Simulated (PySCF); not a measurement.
**C3H4O (propargyl alcohol): levels of theory compared**

Wanted: a comparison of 6 runs (B3LYP/def2-SVPD, BLYP/def2-SVPD, PBE0/def2-SVPD, SVWN5/def2-SVPD, TPSS/def2-SVPD, r2SCAN/def2-SVPD) of C3H4O (propargyl alcohol). 

Program for the calculation: PySCF 2.14.0.

1 further run of the same task is left out (set aside as unsound or not needed).

**1. Starting point**

The species is C3H4O (8 atoms), meant as a singlet with charge 0. SMILES: `C#CCO`. The C1–H5 distance was set to 1.384 Å, away from the relaxed value.

Bond lengths: C1–C2 1.200 Å, C2–C3 1.458 Å, C3–O4 1.410 Å, C3–H6 1.099 Å, C3–H7 1.093 Å, O4–H8 0.961 Å. Angles: C1–C2–C3 178.1°, C2–C3–O4 113.4°, C2–C3–H6 108.8°, C2–C3–H7 109.6°, O4–C3–H6 111.4°, O4–C3–H7 106.3°, C3–O4–H8 108.1°, H6–C3–H7 107.1°. A long bond or contact: C1–H5 1.384 Å.

**2. A single-point energy at B3LYP/def2-SVPD (run 1)**

The input, run.py:

```python
from pyscf import gto, dft

system = gto.M(
    atom=[
    ('C', (-0.495862, 1.179927, -0.886248)),
    ('C', (0.028158, 0.422687, -0.116388)),
    ('C', (0.657048, -0.532743, 0.787852)),
    ('O', (-0.141422, -1.665393, 1.049362)),
    ('H', (-1.103180, 2.063540, -1.761060)),
    ('H', (1.635738, -0.817513, 0.377252)),
    ('H', (0.840488, -0.057033, 1.754502)),
    ('H', (-0.439992, -2.020713, 0.207752)),
],
    max_memory=1860,
    basis='def2-svpd',
    verbose=4,
    spin=0,
)

calc0 = dft.RKS(system, xc='b3lyp')
calc0.conv_tol = 1e-10
calc0.grids.level = 5
calc0.kernel()
if not calc0.converged:
    calc0 = calc0.newton().run(calc0.mo_coeff, calc0.mo_occ)

e_final = calc0.e_tot
print('E = %.10f Eh' % e_final)
```

Run with:

```
$ OMP_NUM_THREADS=1 python run.py
```

What it wrote:

```text
PySCF version 2.14.0

[... 78 lines left out ...]
converged SCF energy = -191.694320545123
E = -191.6943205451 Eh
```

It took 26 s on 1 thread of Arm Neoverse V1, shared host; peak memory 0.61 GiB.

**3. A single-point energy at BLYP/def2-SVPD (run 2)**

The input, run.py:

```python
from pyscf import gto, dft

system = gto.M(
    atom='''
C     -0.495862     1.179927    -0.886248
C      0.028158     0.422687    -0.116388
C      0.657048    -0.532743     0.787852
O     -0.141422    -1.665393     1.049362
H     -1.103180     2.063540    -1.761060
H      1.635738    -0.817513     0.377252
H      0.840488    -0.057033     1.754502
H     -0.439992    -2.020713     0.207752
''',
    max_memory=1860,
    verbose=3,
    spin=0,
    basis='def2-svpd',
)

ks = dft.RKS(system)
ks.xc = 'blyp'
ks.conv_tol = 1e-10
ks.grids.level = 5
ks.kernel()
if not ks.converged:
    ks = ks.newton().run(ks.mo_coeff, ks.mo_occ)

etot = ks.e_tot
print(f'total energy: {etot:.8f} hartree')
```

Run with:

```
$ OMP_NUM_THREADS=1 python run.py
```

What it wrote:

```text
converged SCF energy = -191.63085091926
total energy: -191.63085092 hartree
```

Run time: 24 s. Hardware: 1 thread of Arm Neoverse V1, shared host; peak memory 0.61 GiB.

Run 3 isn't shown in full; the table further down has it.

**4. The energy at SVWN5/def2-SVPD (run 4)**

The input, job.py:

```python
from pyscf import gto, dft

mol = gto.M(
    atom='''
C     -0.495862     1.179927    -0.886248
C      0.028158     0.422687    -0.116388
C      0.657048    -0.532743     0.787852
O     -0.141422    -1.665393     1.049362
H     -1.103180     2.063540    -1.761060
H      1.635738    -0.817513     0.377252
H      0.840488    -0.057033     1.754502
H     -0.439992    -2.020713     0.207752
''',
    basis='def2-svpd',
    spin=0,
    verbose=3,
    max_memory=1860,
)

myscf = dft.RKS(mol, xc='svwn')
myscf.conv_tol = 1e-10
myscf.grids.level = 5
myscf.kernel()
if not myscf.converged:
    myscf = myscf.newton().run(myscf.mo_coeff, myscf.mo_occ)

etot = myscf.e_tot
print('Final energy', etot)
```

Run with:

```
$ OMP_NUM_THREADS=1 python job.py
```

What it wrote:

```text
converged SCF energy = -190.072767079419
Final energy -190.07276707941935
```

Wall time 17 s (1 thread of Arm Neoverse V1, shared host); peak memory 0.42 GiB.

Run 5 isn't shown in full; the table further down has it.

**5. A single-point energy at r2SCAN/def2-SVPD (run 6)**

The input, input.py:

```python
from pyscf import gto, dft

system = gto.M(
    atom='''
C       -0.495862       1.179927      -0.886248
C        0.028158       0.422687      -0.116388
C        0.657048      -0.532743       0.787852
O       -0.141422      -1.665393       1.049362
H       -1.103180       2.063540      -1.761060
H        1.635738      -0.817513       0.377252
H        0.840488      -0.057033       1.754502
H       -0.439992      -2.020713       0.207752
''',
    basis='def2-svpd',
    max_memory=1860,
    verbose=3,
)

mf = dft.RKS(system)
mf.xc = 'r2scan'
mf.grids.level = 5
mf.conv_tol = 1e-10
mf.kernel()
if not mf.converged:
    mf = mf.newton().run(mf.mo_coeff, mf.mo_occ)

e_final = mf.e_tot
print('E = %.10f Eh' % e_final)
```

Run with:

```
$ OMP_NUM_THREADS=1 python input.py
```

What it wrote:

```text
converged SCF energy = -191.573210919348
E = -191.5732109193 Eh
```

It took 56 s on 1 thread of Arm Neoverse V1, shared host; peak memory 0.67 GiB.

**6. The series**

| run | level | energy (Eh) | dipole moment (D) | HOMO energy (eV) | LUMO energy (eV) | wall time |
| --- | --- | --- | --- | --- | --- | --- |
| 1 | B3LYP/def2-SVPD | -191.694321 | 1.67 | -7.69 | -0.32 | 26 s |
| 2 | BLYP/def2-SVPD | -191.630851 | 1.58 | -6.43 | -0.97 | 24 s |
| 3 | PBE0/def2-SVPD | -191.465183 | 1.66 | -7.91 | 0.05 | 25 s |
| 4 | SVWN5/def2-SVPD | -190.072767 | 1.64 | -6.64 | -0.96 | 17 s |
| 5 | TPSS/def2-SVPD | -191.720511 | 1.57 | -6.60 | -0.67 | 57 s |
| 6 | r2SCAN/def2-SVPD | -191.573211 | 1.59 | -6.81 | -0.40 | 56 s |

**7. Summary of results**

| quantity | value |
| --- | --- |
| run 6: total energy | -191.57321 Eh |
| run 6: dipole moment | 1.59 D |
| run 6: HOMO energy | -6.81 eV |
| run 6: LUMO energy | -0.40 eV |
| run 6: HOMO–LUMO gap | 6.41 eV |

In words: The dipole moment (its size) runs from 1.57 D (TPSS/def2-SVPD) to 1.67 D (B3LYP/def2-SVPD). The HOMO–LUMO gap runs from 5.46 eV (BLYP/def2-SVPD) to 7.97 eV (PBE0/def2-SVPD). Totals of different functionals can't be ranked against each other. All runs together took 3.4 min, the longest 57 s.
